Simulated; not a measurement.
## One elementary step

Start structure (C2H6S, closed shell), relaxed at PBE0-D4/def2-TZVP:

```
atom    x (Å)    y (Å)    z (Å)
  S1  -1.6997  -0.3097  -0.5178
  C2   0.0464  -0.4965  -0.0516
  H3   0.5931  -0.9432  -0.8837
  H4   0.1176  -1.1637   0.8089
  C5   0.6120   0.8686   0.2851
  H6   1.6630   0.7823   0.5696
  H7   0.0716   1.3243   1.1178
  H8   0.5466   1.5440  -0.5709
  H9  -1.9506  -1.6062  -0.7575
```

The step: C₂H₆S (CCS) → C₂H₄ (C=C) + H₂S; bonds formed: S1–H8; bonds broken: S1–C2, C5–H8. Basis: def2-TZVPP and def2-QZVPP; cores frozen in the correlated methods. Extrapolation: Hartree–Fock as exp(−7.88 √X), correlation as X^−2.97. Energies below are by CCSD(T) at an estimated basis limit (MP2 extrapolated from triple and quadruple zeta, plus CCSD(T) − MP2 in triple zeta).

What are the electronic barrier and the energy of the step, from the start structure to the end structure? (Judge from chemistry; the value comes from the calculation.)

By the calculation: Barrier 296.5 kJ/mol; step energy 88.8 kJ/mol (uphill); reverse barrier, their difference, 207.7 kJ/mol. Barrier and step energy count from the start structure, the reverse barrier from the end structure.

The saddle point: One imaginary mode of 1117i cm⁻¹.
```
 pair  start (Å)  saddle (Å)  end (Å)
S1–H8       2.91        1.71     1.35
S1–C2       1.82        2.57     4.01
C5–H8       1.09        1.30     2.69
```

Zero-point energy (harmonic, PBE0-D4): ZPE is 196.9 kJ/mol at the start and 175.9 kJ/mol at the saddle, so the barrier goes from 296.5 to 275.5 kJ/mol.

First-order rate constant out of the start structure at 698 K by transition-state theory, with harmonic vibrational free energies alone and no tunnelling: ΔA‡ = 276.3 kJ/mol, so k = (kB T/h) exp(−ΔA‡/kB T) ≈ 10^-8 s⁻¹ (an order of magnitude at best: rotation, the number of equivalent paths and anharmonicity are left out).

T1 diagnostic: at most 0.027. The T1 diagnostic is large here, which may signal multireference character or strong orbital relaxation, so CCSD(T) is less sure. The restricted Hartree–Fock reference is unstable towards an unrestricted one at one or more of these structures.

For scale, one of the runs: CCSD(T)/def2-TZVPP, 188 basis functions, launched by `dft run in.yaml --threads 2 --pin off --events-out ev --progress --plain --max-ram 4352MiB`. The run took 27 s on 2 CPU threads (shared host), with 2 GiB of host memory at its peak.
